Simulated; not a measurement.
# CH₅N, SMILES CN: the interaction energy of a dimer with the counterpoise correction

Program: an electronic-structure code through its Python package.

Notebook, run cell by cell (the value of a cell's last expression is shown):

**Cell 1**
```python
import dft as az
```

**Cell 2**
```python
FIRST = [
    ('C', (-0.4779, -0.1386, -0.2854)),
    ('N', (0.7967, 0.3901, 0.1683)),
    ('H', (-0.9762, -0.8034, 0.4348)),
    ('H', (-0.3141, -0.693, -1.2086)),
    ('H', (-1.1434, 0.6968, -0.4989)),
    ('H', (1.4421, -0.3686, 0.3632)),
    ('H', (0.6728, 0.9167, 1.0265)),
]
SECOND = [
    ('C', (-1.8233, -3.7544, -0.631)),
    ('N', (-2.2651, -4.17, -1.9509)),
    ('H', (-2.5972, -3.8162, 0.1475)),
    ('H', (-1.4769, -2.7234, -0.6904)),
    ('H', (-0.9851, -4.3827, -0.3324)),
    ('H', (-3.0397, -3.5916, -2.26)),
    ('H', (-2.5895, -5.1309, -1.9261)),
]
```

**Cell 3**
```python
def energy(atoms, ghosts=()):
    molecule = az.Crystal.molecule()
    for symbol, xyz in atoms:
        molecule = molecule.atom(symbol, xyz)
    calc = (
        molecule.calculation()
        .basis(gaussian='def2-SVPD')
        .functional('PBE0')
        .accuracy('high')
        .scf(lower_state_search='off')
    )
    deck = calc.input()
    if ghosts:
        deck = deck.set(az.key.basis.gaussian.ghost_atoms, [{'symbol': s, 'position_ang': list(xyz)} for s, xyz in ghosts])
    return az.Session.from_dict(deck).plan().execute().report['free_energy_ev']
```

**Cell 4**
```python
# monomers in their own basis and in the basis of the dimer
both = energy(FIRST + SECOND)
alone = energy(FIRST) + energy(SECOND)
ghosted = energy(FIRST, SECOND) + energy(SECOND, FIRST)
print(f'dimer {both:.6f} eV')
print(f'interaction, uncorrected   {(both - alone):8.3f} eV')
print(f'interaction, counterpoise  {(both - ghosted):8.3f} eV')
print(f'basis-set superposition    {(alone - ghosted):8.3f} eV')
```
Output:
```text
dimer -5207.087576 eV
interaction, uncorrected     -0.009 eV
interaction, counterpoise     0.013 eV
basis-set superposition       0.023 eV
```

Uncorrected it is -0.009 eV, with the counterpoise correction 0.013 eV; the difference, 0.02 eV, is the superposition error. The sign changes with the correction, so this basis doesn't settle it.

What to keep in mind:
- The settings weren't tested for convergence.
- The dimer is a generated trial pose of unrelaxed monomers, not a minimum, so the figure is no binding energy, and the basis set is small.
- This level lacks the dispersion part of the attraction (electrostatics and induction are there), which can decide the sign where the interaction is weak.
- Hardware and time: 41 s on 1 thread of Arm Neoverse V2, with other jobs on the host, peak memory 0.7 GiB.

(Lines on the test bed's own set-up are left out of the output.)
